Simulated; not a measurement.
# Nudged elastic band run: BH$_{5}$N$_{2}$

Input file:

```yaml
crystal:
  periodic: [false, false, false]
  atoms:
    - { symbol: B, position_ang: [0.164612, -0.278447, 0.187722] }
    - { symbol: H, position_ang: [-0.012382, -0.982596, 1.169338] }
    - { symbol: "N", position_ang: [1.496278, 0.099398, -0.143007] }
    - { symbol: H, position_ang: [2.294836, -0.198986, 0.41155] }
    - { symbol: H, position_ang: [1.75192, 0.683171, -0.939129] }
    - { symbol: "N", position_ang: [-0.970862, 0.124342, -0.569919] }
    - { symbol: H, position_ang: [-1.914956, -0.156933, -0.317317] }
    - { symbol: H, position_ang: [-0.932548, 0.71005, -1.40384] }
basis:
  gaussian: { orbitals: def2-SVP }
hamiltonian:
  xc: revpbe
  dispersion: d4
neb:
  order_check: false
  images: 7
  f_tol: 0.05
  max_iterations: 60
  final_atoms:
    - { symbol: B, position_ang: [-0.79340781, -0.33546313, 0.63097058] }
    - { symbol: H, position_ang: [1.33695137, -0.29553303, 0.99946784] }
    - { symbol: "N", position_ang: [2.00039431, -0.01955785, 0.24847943] }
    - { symbol: H, position_ang: [1.82114092, -0.65936606, -0.53767073] }
    - { symbol: H, position_ang: [1.7105916, 0.92017945, -0.05551863] }
    - { symbol: "N", position_ang: [-1.25345859, 0.03496774, -0.63392846] }
    - { symbol: H, position_ang: [-2.26280848, 0.02684136, -0.82457949] }
    - { symbol: H, position_ang: [-0.68250531, 0.32793051, -1.43182255] }
  initial_path:
    images:
      - { positions_ang: [[0.164612, -0.278447, 0.187722], [-0.012382, -0.982596, 1.169338], [1.496278, 0.099398, -0.143007], [2.294836, -0.198986, 0.41155], [1.75192, 0.683171, -0.939129], [-0.970862, 0.124342, -0.569919], [-1.914956, -0.156933, -0.317317], [-0.932548, 0.71005, -1.40384]] }
      - { positions_ang: [[0.12443425, -0.20564263, 0.14181078], [0.16826215, -0.7368636, 1.1773042], [1.55848775, 0.05987371, -0.06632887], [2.26306937, -0.39899947, 0.28795318], [1.87139976, 0.72117817, -0.73828984], [-1.06591725, 0.10806198, -0.61421223], [-1.94922851, -0.29932471, -0.39419293], [-1.09360953, 0.75171554, -1.39864628]] }
      - { positions_ang: [[0.0842565, -0.13283826, 0.09589956], [0.34890631, -0.4911312, 1.1852704], [1.6206975, 0.02034943, 0.01034926], [2.23130274, -0.59901295, 0.16435635], [1.99087952, 0.75918535, -0.53745068], [-1.16097249, 0.09178196, -0.65850547], [-1.98350102, -0.44171642, -0.47106887], [-1.25467105, 0.79338109, -1.39345256]] }
      - { positions_ang: [[0.04407876, -0.06003388, 0.04998833], [0.52955046, -0.2453988, 1.1932366], [1.68290725, -0.01917486, 0.0870274], [2.1995361, -0.79902642, 0.04075953], [2.11035928, 0.79719252, -0.33661152], [-1.25602774, 0.07550194, -0.7027987], [-2.01777353, -0.58410813, -0.5479448], [-1.41573258, 0.83504663, -1.38825884]] }
      - { positions_ang: [[0.00390101, 0.01277049, 0.00407711], [0.71019461, 0.00033361, 1.2012028], [1.74511699, -0.05869915, 0.16370553], [2.16776947, -0.9990399, -0.0828373], [2.22983905, 0.83519969, -0.13577236], [-1.35108299, 0.05922192, -0.74709193], [-2.05204603, -0.72649984, -0.62482074], [-1.57679411, 0.87671218, -1.38306512]] }
      - { positions_ang: [[-0.1954262, -0.07428792, 0.16080048], [0.8668838, -0.07363305, 1.15076906], [1.80893632, -0.04891382, 0.184899], [2.08111233, -0.91412144, -0.19654565], [2.10002718, 0.85644463, -0.11570892], [-1.32667689, 0.05315838, -0.71880106], [-2.10473665, -0.53816454, -0.67476043], [-1.35322191, 0.73951676, -1.39525448]] }
      - { positions_ang: [[-0.3947534, -0.16134632, 0.31752385], [1.02357299, -0.14759971, 1.10033532], [1.87275565, -0.0391285, 0.20609248], [1.99445519, -0.82920298, -0.31025401], [1.97021532, 0.87768957, -0.09564549], [-1.30227079, 0.04709483, -0.6905102], [-2.15742726, -0.34982924, -0.72470011], [-1.12964971, 0.60232134, -1.40744384]] }
      - { positions_ang: [[-0.59408061, -0.24840472, 0.47424722], [1.18026218, -0.22156637, 1.04990158], [1.93657498, -0.02934317, 0.22728596], [1.90779805, -0.74428452, -0.42396237], [1.84040346, 0.89893451, -0.07558206], [-1.27786469, 0.04103129, -0.66221933], [-2.21011787, -0.16149394, -0.7746398], [-0.90607751, 0.46512592, -1.41963319]] }
      - { positions_ang: [[-0.79340781, -0.33546313, 0.63097058], [1.33695137, -0.29553303, 0.99946784], [2.00039431, -0.01955785, 0.24847943], [1.82114092, -0.65936606, -0.53767073], [1.7105916, 0.92017945, -0.05551863], [-1.25345859, 0.03496774, -0.63392846], [-2.26280848, 0.02684136, -0.82457949], [-0.68250531, 0.32793051, -1.43182255]] }
```

Command:

```bash
$ dft run input.yaml --threads 1 --pin off --max-ram 2048MiB --backend cpu --events-out ev --progress --plain --runs-dir out
```

Output, in part (warnings, iteration lines):

```
NEB end point (image 0): max|allowed force component| = 1.925e-2 eV/Å (the criterion of neb.relax_end_points is 1.000e-2)
NEB end point (image 8): max|allowed force component| = 9.170e-3 eV/Å (the criterion of neb.relax_end_points is 1.000e-2)
NEB iter   1: max|band force component| = 8.595e0 eV/Å  barrier→ = 6.1011 eV  barrier← = 1.9520 eV  Δτ_max = 0.2000 Å  (256 SCF iters)
NEB iter   2: max|band force component| = 2.071e0 eV/Å  barrier→ = 4.8914 eV  barrier← = 0.7424 eV  Δτ_max = 0.2000 Å  (231 SCF iters)
NEB iter   3: max|band force component| = 2.246e0 eV/Å  barrier→ = 4.6572 eV  barrier← = 0.5081 eV  Δτ_max = 0.2000 Å  (217 SCF iters)
NEB iter   4: max|band force component| = 2.781e0 eV/Å  barrier→ = 4.3067 eV  barrier← = 0.1577 eV  Δτ_max = 0.1005 Å  (216 SCF iters)
NEB iter   5: max|band force component| = 2.285e0 eV/Å  barrier→ = 4.2346 eV  barrier← = 0.0855 eV  Δτ_max = 0.1011 Å  (197 SCF iters)
NEB iter   6: max|band force component| = 2.019e0 eV/Å  barrier→ = 4.2028 eV  barrier← = 0.0537 eV  Δτ_max = 0.2000 Å  (195 SCF iters)
NEB iter   7: max|band force component| = 1.795e0 eV/Å  barrier→ = 4.3521 eV  barrier← = 0.2031 eV  Δτ_max = 0.2000 Å  (220 SCF iters)
NEB iter   8: max|band force component| = 1.822e0 eV/Å  barrier→ = 4.4203 eV  barrier← = 0.2712 eV  Δτ_max = 0.1008 Å  (216 SCF iters)
NEB iter   9: max|band force component| = 1.164e0 eV/Å  barrier→ = 4.2556 eV  barrier← = 0.1065 eV  Δτ_max = 0.0500 Å  (203 SCF iters)
NEB iter  10: max|band force component| = 1.243e0 eV/Å  barrier→ = 4.1792 eV  barrier← = 0.0301 eV  Δτ_max = 0.0501 Å  (198 SCF iters)
NEB iter  11: max|band force component| = 1.158e0 eV/Å  barrier→ = 4.2041 eV  barrier← = 0.0550 eV  Δτ_max = 0.1012 Å  (198 SCF iters)
NEB iter  12: max|band force component| = 1.172e0 eV/Å  barrier→ = 4.1755 eV  barrier← = 0.0265 eV  Δτ_max = 0.1031 Å  (197 SCF iters)
NEB iter  13: max|band force component| = 6.852e-1 eV/Å  barrier→ = 4.1818 eV  barrier← = 0.0327 eV  Δτ_max = 0.1022 Å  (196 SCF iters)
NEB iter  14: max|band force component| = 8.297e-1 eV/Å  barrier→ = 4.1841 eV  barrier← = 0.0351 eV  Δτ_max = 0.0503 Å  (196 SCF iters)
NEB iter  15: max|band force component| = 9.161e-1 eV/Å  barrier→ = 4.1828 eV  barrier← = 0.0337 eV  Δτ_max = 0.0500 Å  (201 SCF iters)
NEB iter  16: max|band force component| = 5.132e-1 eV/Å  barrier→ = 4.1673 eV  barrier← = 0.0183 eV  Δτ_max = 0.1023 Å  (198 SCF iters)
NEB iter  17: max|band force component| = 7.323e-1 eV/Å  barrier→ = 4.1994 eV  barrier← = 0.0503 eV  Δτ_max = 0.0501 Å  (199 SCF iters)
NEB iter  18: max|band force component| = 7.577e-1 eV/Å  barrier→ = 4.1708 eV  barrier← = 0.0217 eV  Δτ_max = 0.0501 Å  (202 SCF iters)
NEB iter  19: max|band force component| = 7.273e-1 eV/Å  barrier→ = 4.1681 eV  barrier← = 0.0190 eV  Δτ_max = 0.1027 Å  (200 SCF iters)
NEB iter  20: max|band force component| = 5.236e-1 eV/Å  barrier→ = 4.2161 eV  barrier← = 0.0670 eV  Δτ_max = 0.0999 Å  (201 SCF iters)
NEB iter  21: max|band force component| = 4.147e-1 eV/Å  barrier→ = 4.1648 eV  barrier← = 0.0157 eV  CI = image 7  Δτ_max = 0.0608 Å  (198 SCF iters)
NEB iter  22: max|band force component| = 2.881e-1 eV/Å  barrier→ = 4.1772 eV  barrier← = 0.0282 eV  CI = image 7  Δτ_max = 0.0913 Å  (202 SCF iters)
NEB iter  23: max|band force component| = 2.780e-1 eV/Å  barrier→ = 4.1862 eV  barrier← = 0.0372 eV  CI = image 7  Δτ_max = 0.0457 Å  (197 SCF iters)
NEB iter  24: max|band force component| = 2.344e-1 eV/Å  barrier→ = 4.1821 eV  barrier← = 0.0330 eV  CI = image 7  Δτ_max = 0.0453 Å  (202 SCF iters)
NEB iter  25: max|band force component| = 2.433e-1 eV/Å  barrier→ = 4.1857 eV  barrier← = 0.0366 eV  CI = image 7  Δτ_max = 0.0451 Å  (208 SCF iters)
NEB iter  26: max|band force component| = 1.822e-1 eV/Å  barrier→ = 4.1845 eV  barrier← = 0.0354 eV  CI = image 7  Δτ_max = 0.0456 Å  (199 SCF iters)
NEB iter  27: max|band force component| = 2.201e-1 eV/Å  barrier→ = 4.1845 eV  barrier← = 0.0354 eV  CI = image 7  Δτ_max = 0.0453 Å  (206 SCF iters)
NEB iter  28: max|band force component| = 2.550e-1 eV/Å  barrier→ = 4.1887 eV  barrier← = 0.0397 eV  CI = image 7  Δτ_max = 0.0453 Å  (197 SCF iters)
NEB iter  29: max|band force component| = 3.057e-1 eV/Å  barrier→ = 4.1937 eV  barrier← = 0.0446 eV  CI = image 7  Δτ_max = 0.0903 Å  (207 SCF iters)
NEB iter  30: max|band force component| = 3.585e-1 eV/Å  barrier→ = 4.2105 eV  barrier← = 0.0615 eV  CI = image 7  Δτ_max = 0.0455 Å  (205 SCF iters)
NEB iter  31: max|band force component| = 4.072e-1 eV/Å  barrier→ = 4.2145 eV  barrier← = 0.0654 eV  CI = image 7  Δτ_max = 0.0455 Å  (209 SCF iters)
NEB iter  32: max|band force component| = 4.706e-1 eV/Å  barrier→ = 4.2272 eV  barrier← = 0.0781 eV  CI = image 7  Δτ_max = 0.0915 Å  (205 SCF iters)
NEB iter  33: max|band force component| = 8.634e-1 eV/Å  barrier→ = 4.2361 eV  barrier← = 0.0871 eV  CI = image 7  Δτ_max = 0.0455 Å  (208 SCF iters)
NEB iter  34: max|band force component| = 5.517e-1 eV/Å  barrier→ = 4.2418 eV  barrier← = 0.0927 eV  CI = image 7  Δτ_max = 0.0455 Å  (205 SCF iters)
NEB iter  35: max|band force component| = 5.839e-1 eV/Å  barrier→ = 4.2524 eV  barrier← = 0.1033 eV  CI = image 7  Δτ_max = 0.0914 Å  (204 SCF iters)
NEB iter  36: max|band force component| = 6.527e-1 eV/Å  barrier→ = 4.2746 eV  barrier← = 0.1255 eV  CI = image 7  Δτ_max = 0.0455 Å  (202 SCF iters)
NEB iter  37: max|band force component| = 6.939e-1 eV/Å  barrier→ = 4.2850 eV  barrier← = 0.1359 eV  CI = image 7  Δτ_max = 0.0909 Å  (209 SCF iters)
NEB iter  38: max|band force component| = 7.805e-1 eV/Å  barrier→ = 4.3330 eV  barrier← = 0.1839 eV  CI = image 7  Δτ_max = 0.1823 Å  (205 SCF iters)
NEB iter  39: max|band force component| = 9.490e-1 eV/Å  barrier→ = 4.3929 eV  barrier← = 0.2438 eV  CI = image 7  Δτ_max = 0.0911 Å  (212 SCF iters)
NEB iter  40: max|band force component| = 9.651e-1 eV/Å  barrier→ = 4.4315 eV  barrier← = 0.2825 eV  CI = image 7  Δτ_max = 0.1810 Å  (204 SCF iters)
NEB iter  41: max|band force component| = 1.065e0 eV/Å  barrier→ = 4.4974 eV  barrier← = 0.3483 eV  CI = image 7  Δτ_max = 0.1808 Å  (216 SCF iters)
NEB iter  42: max|band force component| = 1.237e0 eV/Å  barrier→ = 4.6167 eV  barrier← = 0.4676 eV  CI = image 7  Δτ_max = 0.2000 Å  (208 SCF iters)
NEB iter  43: max|band force component| = 1.388e0 eV/Å  barrier→ = 4.7389 eV  barrier← = 0.5898 eV  CI = image 7  Δτ_max = 0.1990 Å  (213 SCF iters)
NEB iter  44: max|band force component| = 1.485e0 eV/Å  barrier→ = 4.7755 eV  barrier← = 0.6264 eV  CI = image 7  Δτ_max = 0.1988 Å  (212 SCF iters)
NEB iter  45: max|band force component| = 1.607e0 eV/Å  barrier→ = 4.8502 eV  barrier← = 0.7011 eV  CI = image 7  Δτ_max = 0.1975 Å  (218 SCF iters)
NEB iter  46: max|band force component| = 7.006e0 eV/Å  barrier→ = 4.9128 eV  barrier← = 0.7638 eV  CI = image 7  Δτ_max = 0.0997 Å  (223 SCF iters)
NEB iter  47: max|band force component| = 1.616e0 eV/Å  barrier→ = 4.9359 eV  barrier← = 0.7868 eV  CI = image 7  Δτ_max = 0.1986 Å  (207 SCF iters)
NEB iter  48: max|band force component| = 1.629e0 eV/Å  barrier→ = 4.9466 eV  barrier← = 0.7975 eV  CI = image 7  Δτ_max = 0.2000 Å  (221 SCF iters)
NEB iter  49: max|band force component| = 2.013e0 eV/Å  barrier→ = 4.9304 eV  barrier← = 0.7814 eV  CI = image 7  Δτ_max = 0.0997 Å  (213 SCF iters)
NEB iter  50: max|band force component| = 1.646e0 eV/Å  barrier→ = 4.8665 eV  barrier← = 0.7174 eV  CI = image 7  Δτ_max = 0.1008 Å  (198 SCF iters)
NEB iter  51: max|band force component| = 1.643e0 eV/Å  barrier→ = 4.7934 eV  barrier← = 0.6443 eV  CI = image 7  Δτ_max = 0.2000 Å  (196 SCF iters)
NEB iter  52: max|band force component| = 1.494e0 eV/Å  barrier→ = 4.7571 eV  barrier← = 0.6080 eV  CI = image 7  Δτ_max = 0.1996 Å  (220 SCF iters)
NEB iter  53: max|band force component| = 1.507e0 eV/Å  barrier→ = 4.6461 eV  barrier← = 0.4970 eV  CI = image 7  Δτ_max = 0.2000 Å  (218 SCF iters)
NEB iter  54: max|band force component| = 5.518e0 eV/Å  barrier→ = 4.6326 eV  barrier← = 0.4835 eV  CI = image 6  Δτ_max = 0.0998 Å  (212 SCF iters)
NEB iter  55: max|band force component| = 1.586e0 eV/Å  barrier→ = 4.7087 eV  barrier← = 0.5596 eV  CI = image 7  Δτ_max = 0.2000 Å  (202 SCF iters)
NEB iter  56: max|band force component| = 2.419e0 eV/Å  barrier→ = 4.5927 eV  barrier← = 0.4436 eV  CI = image 7  Δτ_max = 0.1022 Å  (233 SCF iters)
NEB iter  57: max|band force component| = 1.192e0 eV/Å  barrier→ = 4.5712 eV  barrier← = 0.4221 eV  CI = image 7  Δτ_max = 0.1998 Å  (202 SCF iters)
NEB iter  58: max|band force component| = 1.060e0 eV/Å  barrier→ = 4.5414 eV  barrier← = 0.3924 eV  CI = image 7  Δτ_max = 0.2000 Å  (223 SCF iters)
NEB iter  59: max|band force component| = 1.054e0 eV/Å  barrier→ = 4.5239 eV  barrier← = 0.3748 eV  CI = image 7  Δτ_max = 0.2000 Å  (213 SCF iters)
NEB iter  60: max|band force component| = 1.171e0 eV/Å  barrier→ = 4.5164 eV  barrier← = 0.3673 eV  CI = image 7  Δτ_max = 0.1997 Å  (220 SCF iters)
Error: NEB band did not converge after 60 iterations: max|band force component| = 1.17e0 eV/Å (threshold 5.0e-2); raise `neb.max_iterations` in a new run, which can start from the last band evaluated (`neb.initial_path`, with `crystal.atoms` and `neb.final_atoms` set to its first and last images), …
```

It did not converge within its limit. The band didn't meet its force threshold, so its energies are provisional: the largest band force was still 1.17 eV/Å, and over the last iterations the top moved between 4.52 and 4.54 eV. Neighbouring images lie up to 2.8 Å apart, so the band is torn or far too coarse. The orbitals stay closed-shell, which can raise the energy where a bond breaks towards radicals; this wasn't checked here.

Final band (atoms are numbered from 1 in the order of the input):

| image | path coordinate (Å) | energy (kcal/mol) | B1–H2 (Å) | B1–N3 (Å) | H2–N3 (Å) |
| --- | --- | --- | --- | --- | --- |
| 0 | 0.00 | 0.0 | 1.22 | 1.42 | 2.27 |
| 1 | 1.72 | 30.5 | 1.22 | 1.39 | 2.02 |
| 2 | 3.47 | 87.5 | 2.21 | 1.64 | 1.06 |
| 3 | 4.97 | 85.0 | 2.15 | 1.66 | 1.04 |
| 4 | 6.47 | 84.4 | 2.25 | 1.69 | 1.03 |
| 5 | 7.96 | 83.6 | 2.20 | 1.67 | 1.03 |
| 6 | 9.46 | 87.3 | 2.39 | 1.72 | 1.04 |
| 7 | 10.94 | 104.1 | 2.84 | 2.78 | 1.03 |
| 8 | 13.71 | 95.7 | 2.16 | 2.84 | 1.04 |

The run took 9.5 min on 1 thread of Arm Neoverse V1, on a shared host, peak memory 0.095 GiB.
